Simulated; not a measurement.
in.yaml

```yaml
crystal:
  periodic: [false, false, false]
  atoms:
    - {symbol: P, position_ang: [0.000000, 0.038132, 1.314702]}
    - {symbol: Na, position_ang: [0.000000, -0.012387, -1.950530]}
    - {symbol: H, position_ang: [0.000000, 0.310979, 2.548481]}
    - {symbol: H, position_ang: [0.000000, -1.200239, 1.540028]}
basis:
  gaussian: {orbitals: 6-31G}
magnetization: {spin_polarized: false, initial_magnetization: 2}
correlation: {method: fci, electrons: outside_noble_gas}
```

```sh
$ dft run in.yaml --threads 1 --pin off --events-out ev --progress --plain --max-ram 2393MiB
```

Log:

```
594 factors; integrals over basis functions are off by at most 1.4e-7 eV
mean field evaluation 1: about -13703.6201 eV, gradient 8.5e0 eV
mean field evaluation 2: about -13703.6725 eV, gradient 8.6e0 eV
mean field evaluation 4: about -13704.1406 eV, gradient 3.4e-1 eV
mean field evaluation 8: about -13704.1442 eV, gradient 9.8e-2 eV
mean field -13704.14437500 eV, -503.6180167787 hartree, gradient 2.1e-6 eV, S^2 2.000000; 0 other end points of the search recorded, 0 dependent functions left out
mean field evaluation 16: about -13703.5928 eV, gradient 6.5e0 eV
10 core orbitals not correlated: weight in the atoms' cores, before any rotation towards them, 1.000 or more for the frozen orbitals, at most 0.000 for the correlated occupied ones
reference -13704.14437500 eV, -503.6180167787 hartree; 5, 3 occupied and 15, 17 virtual orbitals, 594 factors
state -13705.84317326 eV, -503.6804464632 hartree
Total energy: -13705.84317326 eV, -503.6804464632 hartree
```

Natural occupations: 1.9831 1.9705 1.9699 0.9973 0.9966 0.0292 0.0204 0.0104 0.0061 0.0053 0.0043 0.0020 0.0017 0.0015 0.0008 0.0006 0.0001 0.0001 0.0000 0.0000.

Ran on 1 thread of AMD EPYC 9B45, shared host: 28 s wall, 1.1 GiB peak host memory.
